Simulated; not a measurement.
Born–Oppenheimer molecular dynamics of BH₃O (5 atoms, charge 0, multiplicity 1). It starts from a relaxed structure.

The calculation used an electronic-structure code, RKS B3LYP/def2-TZVP.

- ensemble: NVT, Langevin thermostat
- time step: 0.5 fs
- steps asked: 150
- set temperature: 2000 K
- friction: 0.02 /fs
- seed: 406852

Frames 2.5 fs apart, positions in Å, forces in eV/Å.

Velocities at 45 fs (Å/ps):

```
B -4.53 -8.67 7.94
H -35.10 -2.67 66.52
O -3.98 2.51 0.37
H -63.66 -38.43 54.24
H 44.16 94.24 -29.91
```

```xyz
5
Properties=species:S:1:pos:R:3:forces:R:3 time_fs=45 energy_less_start_eV=0.956 T=2256
B 0.264 0.009 -0.205 -0.34 2.16 4.52
H 0.266 -0.169 0.964 -0.73 -1.60 0.53
O 1.032 -0.573 -1.020 1.87 -3.93 -3.14
H 1.176 -1.499 -0.731 0.45 0.62 -0.44
H 0.066 1.090 -0.275 -1.25 2.75 -1.47
5
Properties=species:S:1:pos:R:3:forces:R:3 time_fs=47.5 energy_less_start_eV=1.272 T=2092
B 0.249 -0.006 -0.163 -0.02 6.41 3.54
H 0.160 -0.206 1.107 -0.51 -0.86 -1.79
O 1.022 -0.576 -1.026 0.32 -5.46 0.13
H 1.041 -1.555 -0.623 0.73 2.50 -1.80
H 0.156 1.370 -0.355 -0.52 -2.60 -0.07
5
Properties=species:S:1:pos:R:3:forces:R:3 time_fs=50 energy_less_start_eV=1.350 T=2220
B 0.234 0.026 -0.092 1.49 4.80 0.85
H 0.028 -0.317 1.177 -0.08 -0.04 -2.49
O 1.014 -0.598 -1.025 -1.84 -0.79 1.66
H 0.933 -1.486 -0.642 0.94 -0.68 -0.77
H 0.204 1.495 -0.403 -0.51 -3.29 0.75
5
Properties=species:S:1:pos:R:3:forces:R:3 time_fs=52.5 energy_less_start_eV=1.138 T=2733
B 0.231 0.090 -0.027 2.04 1.60 -0.95
H -0.109 -0.462 1.162 0.34 0.99 -2.52
O 0.992 -0.624 -1.020 -1.95 4.65 1.55
H 0.863 -1.482 -0.779 0.07 -4.33 0.68
H 0.246 1.451 -0.405 -0.50 -2.91 1.25
5
Properties=species:S:1:pos:R:3:forces:R:3 time_fs=55 energy_less_start_eV=0.860 T=3385
B 0.249 0.155 0.025 1.51 -4.95 -1.36
H -0.210 -0.532 1.030 0.49 1.50 -1.46
O 0.966 -0.642 -1.011 -2.42 -1.99 2.35
H 0.806 -1.704 -0.952 0.66 3.91 0.15
H 0.278 1.234 -0.332 -0.25 1.54 0.32
5
Properties=species:S:1:pos:R:3:forces:R:3 time_fs=57.5 energy_less_start_eV=1.672 T=2367
B 0.291 0.189 0.060 1.11 -10.94 -2.15
H -0.281 -0.502 0.781 -0.53 0.20 1.29
O 0.935 -0.669 -1.001 -1.11 -1.19 1.09
H 0.840 -1.737 -1.122 0.05 4.12 1.27
H 0.329 1.139 -0.224 0.48 7.82 -1.49
5
Properties=species:S:1:pos:R:3:forces:R:3 time_fs=60 energy_less_start_eV=1.136 T=3083
B 0.339 0.174 0.075 1.70 -0.90 -5.69
H -0.374 -0.458 0.630 -1.58 -0.72 2.48
O 0.907 -0.702 -0.986 0.05 4.87 1.75
H 0.922 -1.610 -1.201 -0.52 -1.48 0.63
H 0.398 1.423 -0.188 0.35 -1.77 0.82
5
Properties=species:S:1:pos:R:3:forces:R:3 time_fs=62.5 energy_less_start_eV=1.753 T=1544
B 0.370 0.148 0.067 -0.91 -0.46 -3.75
H -0.557 -0.435 0.609 0.71 0.79 0.80
O 0.886 -0.721 -0.964 0.04 5.38 2.10
H 1.033 -1.587 -1.246 -0.20 -2.05 0.24
H 0.441 1.639 -0.109 0.36 -3.66 0.61
5
Properties=species:S:1:pos:R:3:forces:R:3 time_fs=65 energy_less_start_eV=1.775 T=1614
B 0.399 0.119 0.032 -2.83 0.43 -1.15
H -0.670 -0.369 0.612 1.83 0.86 -0.01
O 0.871 -0.729 -0.931 1.45 0.43 -0.29
H 1.140 -1.615 -1.307 -0.96 1.79 1.45
H 0.483 1.617 0.018 0.51 -3.52 0.00
5
Properties=species:S:1:pos:R:3:forces:R:3 time_fs=67.5 energy_less_start_eV=1.274 T=3337
B 0.409 0.090 -0.030 -4.27 1.97 2.29
H -0.683 -0.260 0.587 1.48 0.08 -0.23
O 0.856 -0.749 -0.897 2.55 -1.56 -2.37
H 1.199 -1.576 -1.298 -0.83 1.32 1.04
H 0.496 1.380 0.157 1.07 -1.80 -0.73
5
Properties=species:S:1:pos:R:3:forces:R:3 time_fs=70 energy_less_start_eV=1.790 T=2428
B 0.400 0.061 -0.083 -4.69 0.76 3.93
H -0.610 -0.166 0.531 -0.64 -0.93 0.05
O 0.851 -0.774 -0.867 0.88 0.96 -1.99
H 1.234 -1.484 -1.208 2.13 -4.15 -1.96
H 0.559 1.069 0.306 2.32 3.37 -0.03
5
Properties=species:S:1:pos:R:3:forces:R:3 time_fs=72.5 energy_less_start_eV=1.763 T=3003
B 0.363 0.041 -0.108 -1.74 1.39 3.18
H -0.553 -0.120 0.497 -3.29 -1.08 0.54
O 0.863 -0.817 -0.842 2.53 -3.88 -4.07
H 1.358 -1.551 -1.183 -0.07 0.36 0.05
H 0.758 0.899 0.443 2.57 3.21 0.30
```

Of the whole run (75 fs, mean temperature of the second half 2435 K): The mean temperature of the second half is 22 % above the set value. A run of 0.075 ps of so small a system gives no equilibrium averages.

Time of the run: 3.2 min on 1 thread of Intel(R) Xeon(R) Platinum 8175M CPU @ 2.50GHz (Skylake/Cascade Lake), on a shared host, peak memory 0.12 GiB.
